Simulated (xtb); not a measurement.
**GFN0-xTB run of C2H3B− (SMILES [BH2-]C#C)**

What is the vertical doublet–quartet gap of C2H3B− at GFN0-xTB? 

Program for the calculation: xtb 6.7.1.

2 further runs of the same task are left out: 2 set aside as unsound or not needed.

**1. Starting point**

C2H3B− has 6 atoms, charge -1, and is taken as a doublet. SMILES: `[BH2-]C#C`. The coordinates come from a GFN2-xTB relaxation.

Bond lengths: B1–C2 1.464 Å, C2–C3 1.247 Å, B1–H4 1.219 Å, B1–H5 1.219 Å, C3–H6 1.080 Å. Angles: B1–C2–C3 169.0°, C2–B1–H4 121.8°, C2–B1–H5 121.8°, C2–C3–H6 143.4°, H4–B1–H5 116.4°.

**2. Energy and forces at GFN0-xTB**

Contents of coord:

```
$coord
     -1.496549707136      0.927590965534     -1.063651246507  b
      0.527063513419     -0.323010886482      0.349485949488  c
      2.489959833591     -1.333976568635      1.175258471427  c
     -3.072808062209     -0.270589883785     -2.241782101644  h
     -1.756916172587      3.216011507933     -1.042920950920  h
      3.309250594922     -2.216044031826      2.823628775416  h
$end
```

Run with:

```
xtb --gfn 0 --grad --json --chrg -1 -u 1 -- coord > coord.out
```

What it wrote:

```text
* xtb version 6.7.1
[...]
          :  # basis functions                  18          :
[...]
          :  # electrons                        15          :
[...]
 Zeroth order Hamiltonian       ...        0 min,  0.000 sec ( 12.573%)
[...]
         ::                     SUMMARY                     ::
         :::::::::::::::::::::::::::::::::::::::::::::::::::::
         :: total energy              -8.543715074826 Eh    ::
         :: gradient norm              0.055659765923 Eh/a0 ::
         :: HOMO-LUMO gap              2.163550388617 eV    ::
         ::.................................................::
         :: H0 energy                 -7.562622832093 Eh    ::
         :: repulsion energy           0.149378581853 Eh    ::
         :: electrostat energy        -1.116670067299 Eh    ::
         :: -> Gsolv                   0.000000000000 Eh    ::
         ::    -> Gsasa                0.000000000000 Eh    ::
         ::    -> Gshift               0.000000000000 Eh    ::
         :: dispersion energy         -0.001122164492 Eh    ::
         :: short-range corr.         -0.012678592795 Eh    ::
         :: add. restraining           0.000000000000 Eh    ::
         :: total charge              -1.000000000000 e     ::
         :::::::::::::::::::::::::::::::::::::::::::::::::::::
[...]
         8        1.0000           -0.3094212              -8.4198 (HOMO)
         9                         -0.2299121              -6.2562 (LUMO)
[...]
     #   Z          covCN         q      C6AA      α(0)
     1   5 b        2.738    -0.133    40.842    10.431
     2   6 c        1.887    -0.199    37.529     9.883
     3   6 c        1.907    -0.500    49.193    11.314
     4   1 h        0.916    -0.103     5.661     3.721
     5   1 h        0.916    -0.103     5.655     3.719
     6   1 h        0.926     0.036     2.497     2.471
[...]
     #   Z sym  total        # sym  WBO       # sym  WBO       # sym  WBO
 ---------------------------------------------------------------------------
     1   5 b    3.229 --     2 c    1.272     5 h    0.868     4 h    0.868
                             3 c    0.190
     2   6 c    3.765 --     3 c    2.487     1 b    1.272
     3   6 c    3.681 --     2 c    2.487     6 h    0.960     1 b    0.190
     4   1 h    0.885 --     1 b    0.868
     5   1 h    0.885 --     1 b    0.868
     6   1 h    0.999 --     3 c    0.960
 ---------------------------------------------------------------------------
[...]
          | TOTAL ENERGY               -8.543715074826 Eh   |
          | GRADIENT NORM               0.055659765923 Eh/α |
          | HOMO-LUMO GAP               2.163550388617 eV   |
           -------------------------------------------------
[...]
```

Standard error:

```text
normal termination of xtb
```

It took 0.039 s on 1 thread of Intel Xeon Platinum 8259CL at 2.50GHz (Skylake/Cascade Lake), shared host.

**3. The quartet at the same level**

coord is that of step 2.

Run with:

```
xtb coord -c -1 --uhf 3 --gfn 0 --grad --json | tee out.txt
```

What it wrote:

```text
* xtb version 6.7.1
[...]
          :  # basis functions                  18          :
[...]
          :  # electrons                        15          :
[...]
 Zeroth order Hamiltonian       ...        0 min,  0.000 sec ( 12.445%)
[...]
         ::                     SUMMARY                     ::
         :::::::::::::::::::::::::::::::::::::::::::::::::::::
         :: total energy              -8.332032728224 Eh    ::
         :: gradient norm              0.403668781023 Eh/a0 ::
         :: HOMO-LUMO gap              1.436317716259 eV    ::
         ::.................................................::
         :: H0 energy                 -7.350940485491 Eh    ::
         :: repulsion energy           0.149378581853 Eh    ::
         :: electrostat energy        -1.116670067299 Eh    ::
         :: -> Gsolv                   0.000000000000 Eh    ::
         ::    -> Gsasa                0.000000000000 Eh    ::
         ::    -> Gshift               0.000000000000 Eh    ::
         :: dispersion energy         -0.001122164492 Eh    ::
         :: short-range corr.         -0.012678592795 Eh    ::
         :: add. restraining           0.000000000000 Eh    ::
         :: total charge              -1.000000000000 e     ::
         :::::::::::::::::::::::::::::::::::::::::::::::::::::
[...]
         9        1.0000           -0.2299121              -6.2562 (HOMO)
        10                         -0.1771284              -4.8199 (LUMO)
[...]
     #   Z          covCN         q      C6AA      α(0)
     1   5 b        2.738    -0.133    40.842    10.431
     2   6 c        1.887    -0.199    37.529     9.883
     3   6 c        1.907    -0.500    49.193    11.314
     4   1 h        0.916    -0.103     5.661     3.721
     5   1 h        0.916    -0.103     5.655     3.719
     6   1 h        0.926     0.036     2.497     2.471
[...]
     #   Z sym  total        # sym  WBO       # sym  WBO       # sym  WBO
 ---------------------------------------------------------------------------
     1   5 b    3.205 --     2 c    1.363     4 h    0.792     5 h    0.791
                             3 c    0.228
     2   6 c    3.086 --     3 c    1.543     1 b    1.363
     3   6 c    2.795 --     2 c    1.543     6 h    0.960     1 b    0.228
     4   1 h    0.925 --     1 b    0.792
     5   1 h    0.925 --     1 b    0.791
     6   1 h    0.999 --     3 c    0.960
 ---------------------------------------------------------------------------
[...]
          | TOTAL ENERGY               -8.332032728224 Eh   |
          | GRADIENT NORM               0.403668781023 Eh/α |
          | HOMO-LUMO GAP               1.436317716259 eV   |
           -------------------------------------------------
[...]
```

Standard error:

```text
normal termination of xtb
```

Wall time 0.039 s (1 thread of Intel Xeon Platinum 8259CL at 2.50GHz (Skylake/Cascade Lake), shared host).

**4. Results**

Level: GFN0-xTB.

| quantity | value |
| --- | --- |
| doublet: total energy | -8.54372 Eh |
| doublet: HOMO energy (partly filled) | -8.42 eV |
| doublet: LUMO energy | -6.26 eV |
| doublet: dispersion energy | -2.95 kJ/mol |
| doublet: largest force on an atom | 2.224 eV/Å |
| doublet: mean polarisability (D4 model) | 41.5 bohr³ |
| quartet: total energy | -8.33203 Eh |
| quartet: HOMO energy (partly filled) | -6.26 eV |
| quartet: LUMO energy | -4.82 eV |
| quartet: dispersion energy | -2.95 kJ/mol |
| quartet: largest force on an atom | 15.345 eV/Å |
| quartet: mean polarisability (D4 model) | 41.5 bohr³ |
| vertical energy of the quartet above the doublet | 5.760 eV |

The method runs without spin polarisation, so open shells lack the exchange term that lowers high spin: such gaps come out too high and can have the wrong sign. The largest force (doublet) is 2.22 eV/Å: the shape isn't a stationary point for this species at this level. At this shape the quartet lies 5.76 eV (133 kcal/mol) above the doublet. For an anion a state so high probably lies above electron detachment.
